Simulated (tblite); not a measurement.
Nitrosyl chloride, ClNO.
SMILES with atom numbers: `[O:1]=[N:2][Cl:3]`

Structure used (GFN2-xTB), in Å, numbered top down from 1:
```xyz
3
ClNO angstrom
O     -1.123   -0.300   -0.002
N     -0.264    0.484   -0.012
Cl     1.398   -0.187    0.002
```

Calculated harmonic vibrations of the isolated species, GFN2-xTB (tblite), most abundant isotopes, no scaling. This tight-binding method is rough: wavenumbers can miss measured ones by several per cent, in bad cases by 10 to 20.

**Question.** How many normal modes are there?

**Answer.** 3 atoms, non-linear: 3N − 6 = 3.

**Question.** What is the point group of the computed structure, and how do the modes divide by symmetry?

**Answer.** Cs. The vibrations span 3 a′.

**Question.** How many distinct wavenumbers does the calculation give?

**Answer.** 3: Cs has no degenerate species.

**Question.** How many fundamentals are allowed in the infrared by symmetry?

**Answer.** 3 of 3: in Cs every mode is allowed. All fundamentals are allowed in the Raman spectrum.

**Question.** Which of the modes above 1550 cm⁻¹ are stretches that can be named?

**Answer.** N=O 1712 cm⁻¹.

**Question.** How large is the harmonic zero-point energy?

**Answer.** Half the sum of the wavenumbers, 1402 cm⁻¹, or 0.174 eV from 3 modes, 0.106 eV of it from above 1550 cm⁻¹.

**Question.** Treat the N=O stretch at 1712 cm⁻¹ as a diatomic oscillator. What force constant follows?

**Answer.** With μ = 7.466 u, k = μ(2πcν̃)² = 1289 N/m; the bond's atoms carry 100 % of the mode, and this is an estimate.

**Question.** Convert 1711.7 cm⁻¹, one of the modes, to μm, THz, fs a period, meV and kJ/mol.

**Answer.** 5.842 μm, 51.32 THz, 19.5 fs, 212.2 meV or 20.48 kJ/mol.

The GFN2-xTB harmonic vibrations run behind this (3 atoms in its input) took 0.02 s of wall time on one thread of Arm Neoverse V2, with a peak memory of 0.18 GiB. The host was shared with other jobs, which can slow a run.
